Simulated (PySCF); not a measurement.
# HOMO energy and vertical ionisation energy

ωB97X-D3(BJ)/ma-def2-TZVP single points (PySCF) on relaxed neutral molecules. The ionisation energy is the difference of two SCF energies at the neutral's structure.

| molecule | −ε(HOMO) / eV | vertical ionisation energy / eV |
| --- | --- | --- |
| methyl chloride, `CCl` (CH3Cl) | 11.04 | 11.42 |
| `C[C@@H](Cl)CCl` (C3H6Cl2) | 11.11 | 11.20 |
| 1,2-dichloroethane, `ClCCCl` (C2H4Cl2) | 11.24 | 11.40 |
| `ClCCl` (CH2Cl2) | 11.28 | 11.51 |
| 1,1,2-trichloroethane, `ClCC(Cl)Cl` (C2H3Cl3) | 11.32 | ? |
| chloroform, `ClC(Cl)Cl` (CHCl3) | 11.44 | 11.63 |

Problem. Fit a straight line to the complete rows and predict the ionisation energy of 1,1,2-trichloroethane, `ClCC(Cl)Cl` (C2H3Cl3).

Solution. IE = 2.712 + 0.777·(−ε) (5 points, rms 0.09 eV, correlation 0.764). At 11.32 this gives 11.51 eV; the calculation itself gave 11.39 eV, so the fit is off by 0.12. The points scatter widely, so the line says little.

(1,1,2-trichloroethane) Hardware: 1 thread of Arm Neoverse V2, shared with other jobs. Command: `OMP_NUM_THREADS=1 python redox_run.py task.json out`. Structures, frequencies and single points: 12 min.
